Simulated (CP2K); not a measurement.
**SiCl2 (SMILES Cl[Si]Cl): AM1**

What is the energy difference between two shapes of SiCl2 at AM1? 

Program for the calculation: CP2K 2026.2.

**1. Starting point**

The species is SiCl2 (3 atoms), meant as a singlet with charge 0. As SMILES, `Cl[Si]Cl`. The coordinates come from a PBE0-D4/def2-TZVP relaxation.

Bond lengths: Cl1–Si2 2.077 Å, Si2–Cl3 2.077 Å. Angles: Cl1–Si2–Cl3 101.3°.

**2. A single-point energy at AM1**

run.inp reads:

```
&GLOBAL
  PROJECT_NAME run
  RUN_TYPE ENERGY
  PRINT_LEVEL MEDIUM
&END GLOBAL
&FORCE_EVAL
  METHOD Quickstep
  &DFT
    CHARGE 0
    MULTIPLICITY 1
    ! Quickstep
    &QS
      METHOD AM1
      EPS_DEFAULT 1.0E-10
      &SE
        &COULOMB
          CUTOFF [angstrom] 50
          RC_RANGE [angstrom] 0
        &END COULOMB
        &EXCHANGE
          CUTOFF [angstrom] 50
          RC_RANGE [angstrom] 0
        &END EXCHANGE
      &END SE
    &END QS
    &POISSON
      PERIODIC NONE
      POISSON_SOLVER ANALYTIC
    &END POISSON
    ! self-consistent field
    &SCF
      SCF_GUESS ATOMIC
      EPS_SCF 1.0E-06
      MAX_SCF 50
      &OT ON
        MINIMIZER CG
        PRECONDITIONER FULL_ALL
      &END OT
      &OUTER_SCF
        EPS_SCF 1.0E-06
        MAX_SCF 10
      &END OUTER_SCF
    &END SCF
    ! extra output
    &PRINT
      &MOMENTS
        PERIODIC F
        REFERENCE COM
        MAX_MOMENT 1
      &END MOMENTS
      &MO_CUBES
        NLUMO 5
        NHOMO -1
        WRITE_CUBE F
      &END MO_CUBES
      &HIRSHFELD OFF
      &END HIRSHFELD
    &END PRINT
  &END DFT
  &SUBSYS
    ! box in angstrom
    &CELL
      ABC [angstrom] 9.2 11.2 8.8
      PERIODIC NONE
    &END CELL
    &COORD
      UNIT bohr
      Cl     0.5552015     3.0307428     0.6387274
      Si    -1.4552781    -0.0196532    -0.7974644
      Cl     0.9000766    -3.0110896     0.1587370
    &END COORD
    &TOPOLOGY
      &CENTER_COORDINATES
      &END CENTER_COORDINATES
    &END TOPOLOGY
  &END SUBSYS
&END FORCE_EVAL
```

The run is started by

```bash
OMP_NUM_THREADS=1 cp2k.psmp -i run.inp -o run.out
```

The program printed:

```text
CP2K| version string:                                       CP2K version 2026.2
[...]
 GLOBAL| Method name                                                        CP2K
[...]
 GLOBAL| Run type                                                         ENERGY
[...]
                             - Atoms:                                          3
[...]
                             - Spherical basis functions:                     12
[...]
 Number of electrons:                                                         18
[...]
     1 OT CG       0.15E+00    0.0     0.20639278       -29.6262035865 -2.96E+01
[...]
    38 OT CG       0.24E+00    0.0     0.00000081       -30.5981090111 -3.85E-11
  *** SCF run converged in    38 steps ***
  Core-core repulsion energy [eV]:                            552.21309841238542
  Core Hamiltonian energy [eV]:                             -1384.75914572299735
  Two-electron integral energy [eV]:                           -0.14168455245257
  Electronic energy [eV]:                                   -1384.82998799922370
  Total energy [eV]:                                         -832.61688958683817
  Atomic reference energy [eV]:                               830.61308945070573
  Heat of formation [kcal/mol]:                               -46.20873254595777
[...]
 SE_DIPOLE| Moment [Debye]          0.93157420       0.01219803       0.51042136
 SE_DIPOLE| Derivative [a.u.]       0.00000000       0.00000000       0.00000000
 *** WARNING in qs_scf_post_se.F:140 :: Printing of MO cube files not ***
 *** implemented for Semi-Empirical method.                           ***
 ENERGY| Total FORCE_EVAL ( QS ) energy [hartree]            -30.598109011138291
[...]
```

Run time: 0.99 s. Hardware: 1 thread of Arm Neoverse N1, shared host; peak memory 0.14 GiB.

**3. The distorted shape at the same level**

qs.inp reads:

```
&GLOBAL
  PROJECT qs
  RUN_TYPE ENERGY
  PRINT_LEVEL MEDIUM
&END GLOBAL

&FORCE_EVAL
  METHOD Quickstep
  &DFT
    CHARGE 0
    MULTIPLICITY 1
    # Quickstep
    &QS
      METHOD AM1
      EPS_DEFAULT 1.0E-10
      &SE
        &COULOMB
          CUTOFF [angstrom] 50
          RC_RANGE [angstrom] 0
        &END COULOMB
        &EXCHANGE
          CUTOFF [angstrom] 50
          RC_RANGE [angstrom] 0
        &END EXCHANGE
      &END SE
    &END QS
    &POISSON
      PERIODIC NONE
      POISSON_SOLVER ANALYTIC
    &END POISSON
    # self-consistent field
    &SCF
      SCF_GUESS ATOMIC
      EPS_SCF 1.0E-06
      MAX_SCF 50
      &OT ON
        MINIMIZER CG
        PRECONDITIONER FULL_ALL
      &END OT
      &OUTER_SCF
        EPS_SCF 1.0E-06
        MAX_SCF 10
      &END OUTER_SCF
    &END SCF
    &PRINT
      &MOMENTS
        PERIODIC F
        REFERENCE COM
        MAX_MOMENT 1
      &END MOMENTS
      &MO_CUBES
        NLUMO 5
        NHOMO -1
        WRITE_CUBE F
      &END MO_CUBES
      &HIRSHFELD OFF
      &END HIRSHFELD
    &END PRINT
  &END DFT
  # structure
  &SUBSYS
    &CELL
      ABC [angstrom] 9.2 11.2 8.8
      PERIODIC NONE
    &END CELL
    &COORD
      UNIT bohr
      Cl     0.5547291     3.1344547     0.6532292
      Si    -1.3078322    -0.1740816    -0.8005749
      Cl     0.9607141    -2.9000644     0.2280692
    &END COORD
    &TOPOLOGY
      &CENTER_COORDINATES
      &END CENTER_COORDINATES
    &END TOPOLOGY
  &END SUBSYS
&END FORCE_EVAL
```

The run is started by

```bash
OMP_NUM_THREADS=1 cp2k.psmp -i qs.inp -o qs.out
```

The program printed:

```text
CP2K| version string:                                       CP2K version 2026.2
[...]
 GLOBAL| Method name                                                        CP2K
[...]
 GLOBAL| Run type                                                         ENERGY
[...]
                             - Atoms:                                          3
[...]
                             - Spherical basis functions:                     12
[...]
 Number of electrons:                                                         18
[...]
     1 OT CG       0.15E+00    0.0     0.21409387       -29.5917185579 -2.96E+01
[...]
    42 OT CG       0.25E+00    0.0     0.00000077       -30.5954407535 -1.67E-11
  *** SCF run converged in    42 steps ***
  Core-core repulsion energy [eV]:                            556.26065949123529
  Core Hamiltonian energy [eV]:                             -1384.21250588316661
  Two-electron integral energy [eV]:                           -9.18487242647576
  Electronic energy [eV]:                                   -1388.80494209640460
  Total energy [eV]:                                         -832.54428260516931
  Atomic reference energy [eV]:                               830.61308945070573
  Heat of formation [kcal/mol]:                               -44.53437563959434
[...]
 SE_DIPOLE| Moment [Debye]          0.58110347       1.05082446       0.45561835
 SE_DIPOLE| Derivative [a.u.]       0.00000000       0.00000000       0.00000000
 *** WARNING in qs_scf_post_se.F:140 :: Printing of MO cube files not ***
 *** implemented for Semi-Empirical method.                           ***
 ENERGY| Total FORCE_EVAL ( QS ) energy [hartree]            -30.595440753542441
[...]
```

Run time: 0.97 s. Hardware: 1 thread of Arm Neoverse N1, shared host; peak memory 0.14 GiB.

**4. Outcome**

At AM1:

| quantity | value |
| --- | --- |
| first shape: total energy | -30.59811 Eh |
| first shape: dipole moment | 1.06 D |
| first shape: heat of formation | -46.2 kcal/mol |
| distorted shape: total energy | -30.59544 Eh |
| distorted shape: dipole moment | 1.28 D |
| distorted shape: heat of formation | -44.5 kcal/mol |
| energy change with the atoms displaced | 0.073 eV |

What this shows: With the atoms displaced the energy rises by 0.07 eV (7.0 kJ/mol). The first shape isn't relaxed at this level, so the change isn't measured from a minimum. Mulliken charges (first shape) run from -0.34 on Cl3 to +0.69 on Si2.
